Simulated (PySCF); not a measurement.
How PBE and PBE0 compare on the HOMO–LUMO gap of the Kohn–Sham levels of organic and small non-metal molecules.

Values in eV, from PySCF. Where two bases are given, the first is that of PBE. PBE0 is a level with its own limits.

```csv
system,basis,PBE,PBE0,PBE − PBE0
p-xylene singlet,def2-SVP,4.77,6.68,-1.90
PVDF trimer singlet,def2-SVP,7.98,10.65,-2.67
C=Cc1ccc(OCOC)cc1 singlet,def2-SVP,3.53,5.34,-1.81
THF singlet,def2-TZVP,5.82,8.20,-2.38
N singlet,def2-TZVP,6.26,8.71,-2.44
O=Cc1cccc(-c2ccco2)c1 singlet,def2-SVP,2.73,4.49,-1.76
N#CCCC#N singlet,def2-TZVP,7.18,9.44,-2.26
C=Cc1cccc(C(=O)OC)c1 singlet,def2-SVP,3.67,5.45,-1.78
Cc1cccc(-c2cccs2)c1 singlet,def2-SVP,3.26,4.92,-1.66
Cc1ccc(-c2ccco2)s1 singlet,def2-SVP,3.02,4.67,-1.65
CCCCl singlet,def2-TZVP,6.75,9.23,-2.48
Oc1ccccc1 singlet,def2-TZVP,4.36,6.30,-1.94
C=C/C=C\C#N singlet,def2-TZVP,3.45,5.29,-1.84
OCO singlet,def2-TZVP,6.71,9.33,-2.62
CCc1cccc(C)c1 singlet,def2-SVP,4.94,6.85,-1.91
CC(C)(C)CCC=O singlet,def2-SVP,4.06,6.93,-2.87
C#Cc1ccc(C)s1 singlet,def2-TZVP,3.48,5.22,-1.74
CC(C)(C)CCl singlet,def2-SVP,6.95,9.39,-2.44
O=Cc1ccccc1 singlet,def2-TZVP,3.06,5.62,-2.56
Fc1ccsc1-c1c(F)cccc1F singlet,def2-SVP,3.32,5.02,-1.70
COCCC(=O)O singlet,def2-TZVP,4.99,7.76,-2.76
CCCCBr singlet,def2-TZVP,5.53,7.83,-2.30
CC/C=C\F singlet,def2-TZVP,5.54,7.79,-2.25
C#Cc1cccc(O)c1 singlet,def2-TZVP,3.77,5.59,-1.82
```

**Question.** What do these rows say about the size and sign of the difference from PBE0?

**Answer.** The mean difference from PBE0 is -2.15 eV (median -2.10) and the mean absolute one 2.15 eV (median 2.10); PBE lies above in 0 and below in 24 of 24 cases. It is closest for Cc1ccc(-c2ccco2)s1 singlet (-1.65), Cc1cccc(-c2cccs2)c1 singlet (-1.66), Fc1ccsc1-c1c(F)cccc1F singlet (-1.70) and furthest off for CC(C)(C)CCC=O singlet (-2.87), COCCC(=O)O singlet (-2.76), PVDF trimer singlet (-2.67).
